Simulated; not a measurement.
Input (B3LYP-D3(BJ)/def2-TZVP):

Input:
```yaml
crystal:
  periodic: [false, false, false]
  atoms:
    - {symbol: N, position_ang: [-0.67916133, -0.06094617, 0.08943161]}
    - {symbol: C, position_ang: [0.65355536, 0.05012655, -0.06897922]}
    - {symbol: O, position_ang: [1.41988394, -0.87429636, -0.10374411]}
    - {symbol: H, position_ang: [-1.08058112, -0.98085241, 0.18046211]}
    - {symbol: H, position_ang: [-1.28923691, 0.73582095, 0.10425673]}
    - {symbol: H, position_ang: [0.97425511, 1.10472516, -0.16342510]}
basis:
  gaussian:
    orbitals: def2-TZVP
hamiltonian:
  xc: b3lyp
  dispersion: d3bj
relax: {f_tol: 0.002, max_steps: 150}
```

End of the output:

```
mean field: 0.28 GiB planned
mean field -4625.17172917 eV, -169.9719259931 hartree, gradient 1.9e-5 eV, S^2 0.000000; 0 other end points of the search recorded, 0 dependent functions left out
the calculation of the forces begins
reference -4625.17192580 eV, -169.9719332189 hartree; 12, 12 occupied and 99, 99 virtual orbitals, 618 factors
relax step   3: F+E_penalty+E_count = -4625.28879038 eV  Δ(F+E_penalty+E_count) = -5.204e-4 eV  max|allowed force component| = 8.824e-2 eV/Å  Δτ_max = 0.0051 Å  (32 SCF iters, accepted)
these checks for a lower state are left out or cut short: starts, cluster_reference, orbital_swaps, neighbouring_geometries, increment
integrals: 0.02 GiB planned
618 factors; their error is unknown
mean field: 0.28 GiB planned
mean field evaluation 32: about -4625.1718 eV, gradient 3.3e-1 eV
mean field -4625.17191095 eV, -169.9719326735 hartree, gradient 1.9e-5 eV, S^2 0.000000; 0 other end points of the search recorded, 0 dependent functions left out
the calculation of the forces begins
reference -4625.17210764 eV, -169.9719399016 hartree; 12, 12 occupied and 99, 99 virtual orbitals, 618 factors
relax step   4: F+E_penalty+E_count = -4625.28895186 eV  Δ(F+E_penalty+E_count) = -1.615e-4 eV  max|allowed force component| = 8.129e-2 eV/Å  Δτ_max = 0.0066 Å  (32 SCF iters, accepted)
these checks for a lower state are left out or cut short: starts, cluster_reference, orbital_swaps, neighbouring_geometries, increment
integrals: 0.02 GiB planned
618 factors; their error is unknown
mean field: 0.28 GiB planned
mean field -4625.17185247 eV, -169.9719305240 hartree, gradient 1.9e-5 eV, S^2 0.000000; 0 other end points of the search recorded, 0 dependent functions left out
the calculation of the forces begins
reference -4625.17204919 eV, -169.9719377535 hartree; 12, 12 occupied and 99, 99 virtual orbitals, 618 factors
relax step   5: F+E_penalty+E_count = -4625.28890305 eV  Δ(F+E_penalty+E_count) = +4.881e-5 eV  max|allowed force component| = 7.043e-2 eV/Å  Δτ_max = 0.0083 Å  (32 SCF iters, rejected (line search))
these checks for a lower state are left out or cut short: starts, cluster_reference, orbital_swaps, neighbouring_geometries, increment
integrals: 0.02 GiB planned
618 factors; their error is unknown
mean field: 0.28 GiB planned
mean field -4625.17211976 eV, -169.9719403469 hartree, gradient 1.9e-5 eV, S^2 0.000000; 0 other end points of the search recorded, 0 dependent functions left out
the calculation of the forces begins
reference -4625.17231640 eV, -169.9719475733 hartree; 12, 12 occupied and 99, 99 virtual orbitals, 618 factors
relax step   6: F+E_penalty+E_count = -4625.28918859 eV  Δ(F+E_penalty+E_count) = -2.367e-4 eV  max|allowed force component| = 1.417e-3 eV/Å  Δτ_max = 0.0033 Å  (33 SCF iters, accepted)
integrals: 0.02 GiB planned
618 factors; their error is unknown
mean field: 0.28 GiB planned
mean field evaluation 64: about -4625.1696 eV, gradient 6.7e-2 eV
mean field -4625.17211976 eV, -169.9719403469 hartree, gradient 1.9e-5 eV, S^2 0.000000; 1 other end points of the search recorded, 0 dependent functions left out
the calculation of the forces begins
reference -4625.17231640 eV, -169.9719475733 hartree; 12, 12 occupied and 99, 99 virtual orbitals, 618 factors
Total energy: -4625.28938523 eV, -169.9762497735 hartree
Atom 0 at    -0.686838    -0.067242     0.087688 Å, force     0.001417    -0.000280    -0.001271 eV/Å
Atom 1 at     0.655177     0.051994    -0.069256 Å, force     0.000327    -0.000232    -0.000941 eV/Å
Atom 2 at     1.433453    -0.872957    -0.104186 Å, force    -0.001221     0.000704     0.000584 eV/Å
Atom 3 at    -1.093922    -0.983658     0.182284 Å, force    -0.000112     0.000021     0.000547 eV/Å
Atom 4 at    -1.283948     0.740269     0.105672 Å, force     0.000329     0.000131     0.000524 eV/Å
Atom 5 at     0.974793     1.106171    -0.164200 Å, force    -0.000740    -0.000344     0.000557 eV/Å
Dipole moment:    -0.706795     0.424270     0.053241 e Å
```
